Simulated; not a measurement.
in.yaml

```yaml
crystal:
  periodic: [false, false, false]
  atoms:
    - {symbol: C, position_ang: [0.116188, 1.150197, -0.007024]}
    - {symbol: Ge, position_ang: [-0.048686, -0.069835, 1.399698]}
    - {symbol: Ge, position_ang: [0.027934, -0.102259, -1.398739]}
    - {symbol: H, position_ang: [0.111043, -1.303383, 0.014603]}
basis:
  gaussian: {orbitals: cc-pVDZ, point_charges: [{charge: -0.50, position_ang: [4.183, -0.570, 0.882]}]}
magnetization: {spin_polarized: false, initial_magnetization: 1}
correlation: {method: ccsd_t, frozen_orbitals: {C: 9}}
accuracy: high
```

```sh
$ dft run in.yaml --threads 1 --pin off --events-out ev --progress --plain --max-ram 2393MiB
```

Problem. One thing in this input was set wrong on purpose, beside settings that are merely unusual. What is the gravest fault, and what does the program do?

Solution. Wrong frozen-orbital counts. How the run ends: refused.
```
Error: "frozen_orbitals" has no count for Ge
```

Run time: the CCSD(T)/cc-pVDZ run behind this (4 atoms in its input) lasted 0.03 s of wall time on one thread of Intel Xeon Platinum 8488C. The host was shared, so the time is rough. The program was a development build.
